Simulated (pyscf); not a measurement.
# Four-centre exchange: H₂N–SiH₂–Cl + ammonia (NH₃) → H₂N–SiH(NH₂)–Cl + hydrogen (H₂)

Gas phase, singlet surface, charge 0. Bonds broken: Si2–H6, N8–H9. Bonds formed: Si2–N8, H6–H9. Optimised with ωB97X-D3(BJ)/def2-SVP in PySCF.

Transition state (Å):

```xyz
11

N     -1.6172    -1.2549     0.2307
Si    -0.4270    -0.0279     0.1597
Cl     1.5090    -0.1115    -0.6231
H     -2.0427    -1.6610    -0.5937
H     -1.6943    -1.8326     1.0614
H     -1.0080     0.1365    -1.5991
H     -0.0739     0.0156     1.6184
N     -1.0124     1.7415    -0.0807
H     -1.1862     1.1292    -1.1605
H     -1.8180     2.0357     0.4739
H     -0.2819     2.4549    -0.0553
```

One imaginary mode, 1465i cm⁻¹; descent along it reached the two sides named.

| bond | change | reactant side (Å) | saddle | product side |
|---|---|---|---|---|
| Si2–H6 | breaks | 1.479 | 1.860 | 4.0 |
| N8–H9 | breaks | 1.020 | 1.253 | 2.6 |
| Si2–N8 | forms | 2.8 | 1.879 | 1.718 |
| H6–H9 | forms | 2.9 | 1.100 | 0.762 |

Electronic energies relative to the separated reactants (eV):

```json
[
 {"level": "ωB97X-D3(BJ)/def2-TZVP", "barrier": "1.49", "reaction energy": "-0.55", "reverse barrier": "2.03"},
 {"level": "PBE/def2-TZVP", "barrier": "1.30", "reaction energy": "-0.44", "reverse barrier": "1.75"},
 {"level": "r²SCAN/def2-TZVP", "barrier": "1.35", "reaction energy": "-0.56", "reverse barrier": "1.90"},
 {"level": "B3LYP-D3(BJ)/def2-TZVP", "barrier": "1.51", "reaction energy": "-0.52", "reverse barrier": "2.03"},
 {"level": "PBE0-D3(BJ)/def2-TZVP", "barrier": "1.35", "reaction energy": "-0.49", "reverse barrier": "1.84"},
 {"level": "M06-2X/def2-TZVP", "barrier": "1.51", "reaction energy": "-0.63", "reverse barrier": "2.14"},
 {"level": "ωB97M-D3(BJ)/def2-TZVP", "barrier": "1.48", "reaction energy": "-0.52", "reverse barrier": "2.01"},
 {"level": "HF/def2-TZVP", "barrier": "2.38", "reaction energy": "-0.39", "reverse barrier": "2.77"}
]
```

With ωB97M-D3(BJ)/def2-TZVP energies and thermal terms (ideal gas, 1 atm, RRHO with modes under 100 cm⁻¹ raised to 100, one conformer; R ln 2 for mirror images is added for the product but not for the saddle, though that is chiral too), in eV:

| T (K) | ΔH‡ | ΔG‡ | ΔH | ΔG |
|---|---|---|---|---|
| 298 | 1.41 | 1.90 | -0.66 | -0.59 |
| 600 | 1.41 | 2.39 | -0.60 | -0.54 |
| 900 | 1.44 | 2.87 | -0.55 | -0.52 |
| 1200 | 1.48 | 3.35 | -0.51 | -0.52 |

At the saddle there is also a short H–Si contact that neither side keeps. One saddle was located; it need not be the lowest between these sides.
